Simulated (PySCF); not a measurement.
This PySCF input asks for the NMR shieldings of SMILES C1[C@@H](C)N1, C₃H₇N; the geometry comes from PBE0-D3(BJ)/def2-SVP.

```python
import basis_set_exchange as bse
import numpy as np
from pyscf import gto, dft
from pyscf.prop import nmr

atoms = """
C     1.280618    0.193804   -0.183059
C    -0.073112   -0.422647   -0.399888
C    -1.302122    0.294412    0.003450
N    -0.863048   -0.890772    0.727489
H     1.269813    0.877161    0.681690
H     1.601807    0.771973   -1.063711
H     2.043023   -0.578985    0.005422
H    -0.135332   -1.084217   -1.273982
H    -2.228047    0.182576   -0.571174
H    -1.178620    1.279561    0.469877
H    -0.414971   -0.622856    1.603875
"""
names = dict.fromkeys(["C", "N", "H"], "pcSseg-2")
basis = {el: gto.basis.parse(bse.get_basis(n, elements=[el], fmt="nwchem")) for el, n in names.items()}
mol = gto.M(atom=atoms, basis=basis, charge=0, verbose=0)
mf = dft.RKS(mol, xc="CAM-B3LYP")
mf.grids.level = 2
mf.grids.alignment = dft.numint.BLKSIZE   # the property module wants whole blocks of grid points
mf.conv_tol = 1e-9
mf.kernel()

calc = nmr.RKS(mf)   # GIAO
C = mf.mo_coeff
Co = C[:, mf.mo_occ > 0]
resp = mf.gen_response(singlet=True, hermi=2)
def vind(x):   # induced exchange potential for any number of trial vectors
    d = np.einsum("pi,xij,qj->xpq", C, 2 * x.reshape(-1, C.shape[1], Co.shape[1]), Co, optimize=True)
    return np.einsum("xpq,pi,qj->xij", resp(d - d.transpose(0, 2, 1)), C, Co, optimize=True).ravel()
mo1, _ = nmr.rhf.solve_mo1(calc, with_cphf=vind)
sigma = calc.kernel(mo1)
for i, s in enumerate(sigma):   # ppm
    print("%2d %-2s %9.2f" % (i, mol.atom_pure_symbol(i), np.trace(s) / 3))
```

**Question.** What are the results?

**Answer.** 
```
 0 C     159.13
 1 C     155.44
 2 C     154.89
 3 N     230.92
 4 H      31.31
 5 H      29.56
 6 H      29.60
 7 H      29.66
 8 H      29.81
 9 H      30.16
10 H      32.38
```

These numbers come from an equivalent density-fitted implementation of the same equations, which agrees with the script to about 0.01 ppm for H and up to a few tenths of a ppm for heavy atoms, so last digits may differ.

**Question.** Turn these shieldings into chemical shifts. References, each an isolated molecule treated in the same way: TMS for $^{13}$C (182.55 ppm), $^{1}$H (31.34 ppm); NH3 for $^{15}$N (261.83 ppm).

**Answer.** Averaging equivalent atoms: C 2: 27.7; C 1: 27.1; C 0: 23.4; N 3: 30.9; H 7: 1.68; H 8: 1.52; H 4/5/6: 1.18; H 9: 1.18; H 10: -1.04 ppm. Experimental scales use liquid or dissolved standards, which lie at an offset from isolated NH3 (liquid NH3: subtract about 20 ppm).

Size and cost of the density-fitted run: 242 basis functions, 28 s wall time on 1 thread of an x86-64 server CPU, shared host.
